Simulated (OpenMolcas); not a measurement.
**quartet PH2 at 4 levels**

Aim: a comparison of 4 runs (UB3LYP/pcseg-0, UPBE0/pcseg-0, USVWN5/pcseg-0, ROCCSD(T)/pcseg-0) of quartet PH2. 

The calculation is run with OpenMolcas 26.06.

### Step 1. The system as given

PH2: 3 atoms, total charge 0, spin state quartet. As SMILES of the parent species, `[PH2]`. The shape is that of a PBE0-D4/def2-TZVP optimisation. That shape belongs to the parent species and isn't relaxed for this state.

Bond lengths: P1–H2 1.424 Å, P1–H3 1.424 Å. Angles: H2–P1–H3 91.5°.

### Step 2. The energy at UB3LYP/pcseg-0 (run 1)

Contents of run.input:

```
>>> EXPORT MOLCAS_PRINT=2

&GATEWAY
 BasLib=$CurrDir
 Coord
 3
 angstrom
 P        0.525730      -0.309370       0.258210
 H        0.114640       1.051490       0.176750
 H       -0.640370      -0.742120      -0.434970
 Basis=pcseg-0
 Group=NoSym

&SEWARD
 GridInput
 Grid=UltraFine
 End of Grid

&SCF
 UHF
 Spin=4
 KSDFT=B3LYP
 Thresholds=1e-10 1e-07 1e-07 1e-05
 PrOrbitals=1 1
```

The basis set pcseg-0 is read from a file made from the Basis Set Exchange's data (not shown).

Launch:

```console
$ export MOLCAS_MEM=1860
$ pymolcas run.input > run.log
```

What it wrote:

```text
--- Start Module: gateway ---
[...]
--- Stop Module: gateway /rc=_RC_ALL_IS_WELL_ ---
--- Start Module: seward ---
[...]
      Basis functions           17
--- Stop Module: seward /rc=_RC_ALL_IS_WELL_ ---
--- Start Module: scf ---
[...]
       Convergence after  14 Iterations
[...]
::    Total KS-DFT energy                            -341.8492471828
[...]
      Total spin, S                                     1.5001476513
[...]
      Total electronic charge=   17.000000
      Total            charge=   -0.000000
[...]
      Dipole Moment (debye):
      Origin of the operator (angstrom)=    0.4775   -0.2810    0.2345
                   X=  9.2129E-01               Y= -5.4222E-01               Z=  4.5248E-01           Total=  1.1608E+00
      Quadrupole Moment (debye*angstrom):
[...]
--- Stop Module: scf /rc=_RC_ALL_IS_WELL_ ---
[...]
```

Wall time 3.6 s (1 thread of Intel Xeon 6975P-C (Granite Rapids), shared host); peak memory 0.37 GiB.

### Step 3. The energy at UPBE0/pcseg-0 (run 2)

Contents of run.inp:

```
* H2P Kohn-Sham DFT

&GATEWAY
  BASLIB=$CurrDir
  COORD
  3
  angstrom
  P        0.525730      -0.309370       0.258210
  H        0.114640       1.051490       0.176750
  H       -0.640370      -0.742120      -0.434970
  BASIS=pcseg-0
  GROUP=NoSym

&SEWARD
  GRIDINPUT
  Grid=UltraFine
  End of Grid

&SCF
  UHF
  SPIN=4
  KSDFT=PBE0
  THRESHOLDS=1e-10 1e-07 1e-07 1e-05
  PRORBITALS=1 1
```

The basis set pcseg-0 is read from a file made from the Basis Set Exchange's data (not shown).

Launch:

```console
$ export MOLCAS_MEM=1860
$ pymolcas run.inp > run.log
```

What it wrote:

```text
--- Start Module: gateway ---
[...]
--- Stop Module: gateway /rc=_RC_ALL_IS_WELL_ ---
--- Start Module: seward ---
[...]
      Basis functions           17
--- Stop Module: seward /rc=_RC_ALL_IS_WELL_ ---
--- Start Module: scf ---
[...]
       Convergence after  14 Iterations
[...]
::    Total KS-DFT energy                            -341.6912551689
[...]
      Total spin, S                                     1.5000979273
[...]
      Total electronic charge=   17.000000
      Total            charge=   -0.000000
[...]
      Dipole Moment (debye):
      Origin of the operator (angstrom)=    0.4775   -0.2810    0.2345
                   X=  9.2146E-01               Y= -5.4233E-01               Z=  4.5257E-01           Total=  1.1610E+00
      Quadrupole Moment (debye*angstrom):
[...]
--- Stop Module: scf /rc=_RC_ALL_IS_WELL_ ---
[...]
```

Run time: 2.8 s. Hardware: 1 thread of Intel Xeon 6975P-C (Granite Rapids), shared host; peak memory 0.37 GiB.

### Step 4. A single-point energy at USVWN5/pcseg-0 (run 3)

Contents of run.input:

```
&GATEWAY
 BasLib
 $CurrDir
 Coord
 3
 angstrom
 P        0.525730      -0.309370       0.258210
 H        0.114640       1.051490       0.176750
 H       -0.640370      -0.742120      -0.434970
 Basis
 pcseg-0
 Group
 NoSym

&SEWARD
 GridInput
 Grid=UltraFine
 End of Grid

&SCF
 UHF
 Spin
 4
 KSDFT
 SVWN5
 Thresholds
 1e-10 1e-07 1e-07 1e-05
 PrOrbitals
 1 1
```

The basis set pcseg-0 is read from a file made from the Basis Set Exchange's data (not shown).

Launch:

```console
$ export MOLCAS_MEM=1860
$ pymolcas run.input > run.log
```

What it wrote:

```text
--- Start Module: gateway ---
[...]
--- Stop Module: gateway /rc=_RC_ALL_IS_WELL_ ---
--- Start Module: seward ---
[...]
      Basis functions           17
--- Stop Module: seward /rc=_RC_ALL_IS_WELL_ ---
--- Start Module: scf ---
[...]
       Convergence after  16 Iterations
[...]
::    Total KS-DFT energy                            -340.5485675524
[...]
      Total spin, S                                     1.5000561424
[...]
      Total electronic charge=   17.000000
      Total            charge=   -0.000000
[...]
      Dipole Moment (debye):
      Origin of the operator (angstrom)=    0.4775   -0.2810    0.2345
                   X=  8.2495E-01               Y= -4.8551E-01               Z=  4.0517E-01           Total=  1.0394E+00
      Quadrupole Moment (debye*angstrom):
[...]
--- Stop Module: scf /rc=_RC_ALL_IS_WELL_ ---
[...]
```

Run time: 2.5 s. Hardware: 1 thread of Intel Xeon 6975P-C (Granite Rapids), shared host; peak memory 0.37 GiB.

### Step 5. A single-point energy at ROCCSD(T)/pcseg-0 (run 4)

Contents of run.input:

```
&GATEWAY
BasLib=$CurrDir
Coord
3
angstrom
P        0.525730      -0.309370       0.258210
H        0.114640       1.051490       0.176750
H       -0.640370      -0.742120      -0.434970
Basis=pcseg-0
Group=NoSym
&SEWARD
&SCF
UHF
Spin=4
Thresholds=1e-10 1e-07 1e-07 1e-05
PrOrbitals=1 1
&RASSCF
FileOrb=$Project.UnaOrb
Spin=4
Nactel=3 0 0
Inactive=7
Ras2=3
OutOrbitals=Canonical
OrbListing=Nothing
&MOTRA
JobIph
Frozen=5
&CCSDT
CCT
Triples=3
Iterations=80
Accuracy=1e-08
Extrapolation=5 4
```

The basis set pcseg-0 is read from a file made from the Basis Set Exchange's data (not shown).

Launch:

```console
$ export MOLCAS_MEM=1860
$ pymolcas run.input > run.log
```

What it wrote:

```text
--- Start Module: gateway ---
[...]
--- Stop Module: gateway /rc=_RC_ALL_IS_WELL_ ---
[...]
      Basis functions           17
[...]
       Convergence after  28 Iterations
[...]
::    Total SCF energy                               -341.1737788065
[...]
      Total spin, S                                     1.5005592027
[...]
      Number of active orbitals                  3
[...]
      Spin quantum number                      1.5
[...]
      Active orbitals                            3
[...]
      Number of CSFs                             1
[...]
      Number of root(s) required                 1
[...]
      Convergence after  7 iterations
[...]
      printout of CI-coefficients larger than  0.05 for root  1
      energy=    -341.172823
      conf/sym  111     Coeff  Weight
             1  uuu   1.00000 1.00000
      Natural orbitals and occupation numbers for root  1
      sym 1:   1.000000   1.000000   1.000000
      ************************************************************************************************************************
      *                                                    Final results                                                     *
[...]
::    RASSCF root number  1 Total energy:   -341.17282261
[...]
      Total electronic charge=   17.000000
      Total            charge=   -0.000000
[...]
      Dipole Moment (debye):
      Origin of the operator (angstrom)=    0.4775   -0.2810    0.2345
                   X=  1.2516E+00               Y= -7.3675E-01               Z=  6.1469E-01           Total=  1.5771E+00
      Quadrupole Moment (debye*angstrom):
[...]
--- Start Module: motra ---
[...]
      *** WARNING: Default frozen orbitals is overwritten by user input.
      *** Default values:   5
[...]
--- Stop Module: motra /rc=_RC_ALL_IS_WELL_ ---
--- Start Module: ccsdt ---
[...]
      Convergence after                    16  Iterations
      Total energy (diff) :    -341.23040122      -0.00000000
[...]
 METHOD                       : CCSD+T(CCSD)+<T3(1)WT1>+<T3(1)UT2> = CCSD(T)
[...]
       CCSD     =      -341.2304012205358
[...]
--- Stop Module: ccsdt /rc=_RC_ALL_IS_WELL_ ---
[...]
```

It took 1.8 s on 1 thread of Intel Xeon 6975P-C (Granite Rapids), shared host; peak memory 0.37 GiB.

### Step 6. All runs side by side

```csv
run,level,integration grid,frozen core orbitals,energy (Eh),dipole moment (D),HOMO energy (eV),⟨S²⟩,wall time
1,UB3LYP/pcseg-0,UltraFine,–,-341.849247,1.16,-1.45,3.751,3.6 s
2,UPBE0/pcseg-0,UltraFine,–,-341.691255,1.16,-1.71,3.750,2.8 s
3,USVWN5/pcseg-0,UltraFine,–,-340.548568,1.04,-0.70,3.750,2.5 s
4,ROCCSD(T)/pcseg-0,–,5,-341.231304,–,–,–,1.8 s
```

### Step 7. What came out

```
             quantity          value
  run 4: total energy  -341.23130 Eh
run 4: (T) correction      -0.90 mEh
```

**Reading.** Over runs 1, 2, 3 the dipole moment (its size) runs from 1.04 D (USVWN5/pcseg-0) to 1.16 D (UPBE0/pcseg-0). Totals of different functionals can't be ranked against each other. All runs together took 11 s, the longest 3.6 s.
